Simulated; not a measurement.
Program: an electronic-structure code.

The input (input.yaml):

```yaml
crystal:
  periodic: [false, false, false]
  atoms:
    - { symbol: Si, position_ang: [-0.279331, -0.433165, -0.191038] }
    - { symbol: H, position_ang: [-0.339193, -0.55288, 1.28325] }
    - { symbol: H, position_ang: [1.120274, -0.255009, -0.639972] }
    - { symbol: Cl, position_ang: [-1.380056, 1.234152, -0.769927] }
    - { symbol: H, position_ang: [-0.879467, -1.628924, -0.827215] }
    - { symbol: P, position_ang: [1.444263, 3.069277, 1.45083] }
    - { symbol: H, position_ang: [2.628757, 2.362406, 1.810218] }
    - { symbol: H, position_ang: [1.479535, 2.619741, 0.101872] }
    - { symbol: H, position_ang: [0.584817, 2.016302, 1.872784] }
basis:
  gaussian: { orbitals: "6-31G*" }
hamiltonian:
  xc: b3lyp
  dispersion: d4
neb:
  order_check: false
  images: 7
  f_tol: 0.05
  max_iterations: 8
  max_displacement: 0.02
  optimiser: fire
  final_atoms:
    - { symbol: Si, position_ang: [0.20535652, 0.57193545, -0.61047256] }
    - { symbol: H, position_ang: [-0.06564244, -0.18701876, 2.99534677] }
    - { symbol: H, position_ang: [1.29384814, -0.08527982, -1.37645018] }
    - { symbol: Cl, position_ang: [-1.20603805, 1.23222704, -1.99357146] }
    - { symbol: H, position_ang: [-0.44896063, -0.4223563, 0.27397098] }
    - { symbol: P, position_ang: [0.87311716, 2.3468701, 0.63090643] }
    - { symbol: H, position_ang: [1.9780877, 1.64000211, 1.19482695] }
    - { symbol: H, position_ang: [1.65446549, 2.91638952, -0.4161819] }
  initial_path: idpp
```

Command:

```bash
$ dft run input.yaml --threads 1 --pin off --max-ram 2048MiB --backend cpu --events-out ev --progress --plain --runs-dir out
```

Task: Does this input run?

Result: The input was rejected before any iteration.

```
Error: invalid value for `neb.final_atoms`: lists 8 atoms but crystal.atoms has 9 — the final endpoint must contain the same atoms in the same order
```

The B3LYP-D4/6-31G* path search behind this (9 atoms in its input) lasted 0.02 s of wall time on one thread of Arm Neoverse V2. The host was shared, so the time is rough. The program was a development build.
